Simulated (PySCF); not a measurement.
CH₃ (doublet). Level of theory: PySCF, Ur2SCAN, basis C def2-TZVP, H def2-TZVP (no relativity, density fitting).

Harmonic bands of its minimum:

```json
{"ω (cm⁻¹)": "556", "IR (km/mol, summed over degenerate members)": "77.8", "degeneracy": "1"}
{"ω (cm⁻¹)": "1402", "IR (km/mol, summed over degenerate members)": "6.4", "degeneracy": "2"}
{"ω (cm⁻¹)": "3117", "IR (km/mol, summed over degenerate members)": "0.0", "degeneracy": "1"}
{"ω (cm⁻¹)": "3301", "IR (km/mol, summed over degenerate members)": "9.6", "degeneracy": "2"}
```

The central atom is C. Infer the point group and assign the bands.

D3h. The modes span a2'' + 2e' + a1': 556 a2'', 1402 e', 3117 a1', 3301 e'. The computed geometry has C–H 1.080 Å (×3); H–C–H 120.0° (×3).

Only a few start shapes were tried, so a lower isomer may exist.

The PySCF run behind this (4 atoms in its input) needed 19 s of wall time on 2 threads of Arm Neoverse V1. The host was shared with other jobs, which can slow a run.
